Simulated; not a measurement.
System: Co, charge 1, triplet.

Total energies in hartree. UHF or UKS for unpaired electrons; spin-orbit terms are left out. The -DK rows use spin-free X2C, correlate 3s3p of the metal (1s2s2p frozen) and give its partners the cc-pVXZ-DK valence sets. Open-shell metal atoms are single determinants, not pure terms.

| species | HF/cc-pwCVTZ-DK | CCSD(T)/cc-pwCVTZ-DK | HF/cc-pwCVQZ-DK | CCSD(T)/cc-pwCVQZ-DK | CCSDT(Q)/cc-pwCVTZ-DK |
|---|---|---|---|---|---|
| 1: Co+ (triplet) | -1391.58264 | -1392.29381 | -1391.58607 | -1392.34261 | -1392.29323 |
| 2: Co++ (quartet) | -1391.06172 | -1391.67700 | -1391.06512 | -1391.71921 | -1391.67669 |

Question: Work out the second ionisation energy (Co++ (quartet) against Co+ (triplet)) in eV: take Hartree-Fock from cc-pwCVQZ-DK, extrapolate the CCSD(T) correlation energy as X^-3 (X = 3, 4), and add CCSDT(Q) - CCSD(T) in cc-pwCVTZ-DK. 1 hartree = 27.211 eV.

Answer: 
Species 1: correlation (64·(-0.75654) - 27·(-0.71117))/37 = -0.78965; step +0.00058; E1 = -1391.58607 + (-0.78965) + (+0.00058) = -1392.37514
Species 2: correlation (64·(-0.65409) - 27·(-0.61528))/37 = -0.68241; step +0.00031; E2 = -1391.06512 + (-0.68241) + (+0.00031) = -1391.74722
-1·E1 +1·E2 = 0.62792 hartree = 17.09 eV. Measured: 17.08 eV (NIST values in pymatgen's periodic table), between the lowest fine-structure levels. The composite differs from it by +0.00 eV; spin-orbit terms and the partners' cores are not in it.
